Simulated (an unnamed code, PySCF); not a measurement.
Pair of molecules: H2O (SMILES O) (first 3 atoms) with H2O (SMILES O); geometry from B3LYP-D3(BJ)/def2-TZVP, rigid monomers moved along the line of their centres of mass till O1···H5 is 2.70 Å.
(charge 0, multiplicity 1):
```xyz
6

O     -0.09234     0.24595     0.60455
H      0.77792     0.27314     0.19175
H     -0.55069    -0.49809     0.19859
O      0.35161    -0.50698     4.16741
H      0.19142    -0.23092     3.25072
H     -0.04405     0.17849     4.71358
```

Counterpoise-corrected where a basis set is named; no monomer relaxation. Rows marked so take none.

Rows in 6-31G* carry no dispersion term and start afresh at each structure (6-31G* with six Cartesian d functions).

The values were computed with the unnamed code; PySCF for 6-31G* rows. Values without a source in brackets are computed.

Task: One of these levels gives -3.82 kcal/mol for the interaction energy. Which?
(A) HF/6-31G* (no counterpoise)
(B) M06-2X/6-31G* (no counterpoise)
(C) HF/aug-cc-pVDZ
(D) B3LYP/6-31G*

Result: A, HF/6-31G* (no counterpoise). The others give -2.66 (HF/aug-cc-pVDZ), -3.18 (B3LYP/6-31G*), -4.22 (M06-2X/6-31G* (no counterpoise))
